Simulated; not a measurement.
Input file:

```yaml
crystal:
  periodic: [false, false, false]
  atoms:
    - {symbol: P, position_ang: [0.000000, 0.000000, 3.151001]}
    - {symbol: Be, position_ang: [0.000000, 0.000000, -0.409026]}
    - {symbol: H, position_ang: [0.000000, 0.000000, -2.741975]}
basis:
  gaussian: {orbitals: 6-31G}
magnetization: {spin_polarized: false}
hamiltonian: {xc: {name: r2SCAN}}
correlation: {method: bccd_t, electrons: all}
scf: {lower_state_search: off}
frozen_core: true
```

```sh
$ dft run in.yaml --threads 1 --pin off --events-out ev --progress --plain --max-ram 2393MiB
```

Problem. One thing in this input was set wrong on purpose, beside settings that are merely unusual. What is the gravest fault, and what does the program do?

Solution. Unknown input key. How the run ends: refused.
```
Error: YAML parse error: error: line 13 column 1: unknown field `frozen_core`, expected one of crystal, accuracy, basis, kpoints, hamiltonian, magnetization, projection, total_charge, correlation, batch, efield, external_charges, scf, relax, neb, saddle, md, ramp, phonons, dielectric, real_time, elastic, magnetic_configurations, gw, evaluate, workflow, output, checkpoint, execution
  --> <input>:13:1
   |
11 | correlation: {method: bccd_t, electrons: all}
12 | scf: {lower_state_search: off}
13 | frozen_core: true
   | ^ unknown field `frozen_core`, expected one of crystal, accuracy, basis, kpoints, hamiltonian, magnetization, projection, total_charge, correlation, batch, efield, external_charges, scf, relax, neb, saddle, md, ramp, phonons, dielectric, real_time, elastic, magnetic_configurations, gw, evaluate, workflow, output, checkpoint, execution
```

Cost: the BCCD(T)/6-31G run behind this (3 atoms in its input) lasted 0.03 s of wall time on one thread of Arm Neoverse V1. The host was shared with other jobs. The program was a development build.
